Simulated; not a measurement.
Two structures of C$_{2}$H$_{6}$FS (charge -1), closed shell, reached by relaxing down either side of one saddle point (PBE0-D4/def2-TZVPD). Energies are electronic, without zero-point energy. Basis: def2-TZVPPD and def2-QZVPPD; cores frozen in the correlated methods. Extrapolation: Hartree–Fock as exp(−7.88 √X), correlation as X^−2.97. First:

| atom | x (Å) | y (Å) | z (Å) |
| --- | --- | --- | --- |
| F1 | 0.4145 | -2.0639 | 1.1068 |
| C2 | 0.1394 | -0.7393 | 0.7060 |
| C3 | 0.5541 | -0.5180 | -0.7164 |
| H4 | 0.0121 | -1.1856 | -1.3925 |
| S5 | -0.7885 | 2.7948 | 0.1754 |
| H6 | 0.6723 | -0.0734 | 1.3868 |
| H7 | -0.9299 | -0.5696 | 0.8419 |
| H8 | 0.3108 | 0.5242 | -0.9578 |
| H9 | 1.6282 | -0.6819 | -0.8436 |
| H10 | -2.0129 | 2.5126 | -0.3067 |

Second:

```csv
atom,x (Å),y (Å),z (Å)
F1,-2.1198,0.3401,1.6934
C2,0.9180,-0.3634,0.2564
C3,2.1234,-0.6291,-0.2269
H4,-2.1912,1.7674,-1.3002
S5,-2.5214,0.4682,-1.2031
H6,0.0533,-0.1685,-0.3775
H7,0.7288,-0.3242,1.3248
H8,2.9762,-0.8203,0.4196
H9,2.3079,-0.6659,-1.2969
H10,-2.2753,0.3956,0.7103
```

Which bonds change from the first to the second?

[C₂H₅F ([CH3][CH2][F]) + HS]⁻ → [C₂H₄ ([CH2][CH2]) + HF + HS]⁻; bonds formed: F1–H10, H4–S5; bonds broken: F1–C2, C3–H4, S5–H10.

Give the saddle point's structure and its height above each. (An estimate is asked for; the value comes from the calculation.)

By the calculation: 42.99 kcal/mol above the first and 45.40 kcal/mol above the second (CCSD(T) at an estimated basis limit (MP2 extrapolated from triple and quadruple zeta, plus CCSD(T) − MP2 in triple zeta)).
F1  (-1.098, -0.583, 1.204)
C2  (0.552, -0.778, 0.728)
C3  (0.972, -0.045, -0.378)
H4  (-0.441, 0.857, -0.875)
S5  (-1.661, 1.574, -1.222)
H6  (0.443, -1.854, 0.618)
H7  (0.919, -0.482, 1.708)
H8  (1.519, 0.883, -0.245)
H9  (1.029, -0.513, -1.356)
H10  (-2.234, 0.942, -0.184)
(Å)

The search had been set up for a E2 elimination (forming H4–S5, breaking F1–C2, C3–H4); from that guess it ended on this step instead.

T1 diagnostic: at most 0.016.

Labels in which every atom is bracketed show which atoms are joined, not bond orders.

For scale, one of the runs: CCSD(T)/def2-TZVPPD, 267 basis functions, launched by `dft run in.yaml --threads 4 --pin off --events-out ev --progress --plain --max-ram 9574MiB`. The run took 2.1 min on 4 CPU threads of a Oxide Virtual Turin-like (shared host), with 6.8 GiB of host memory at its peak.
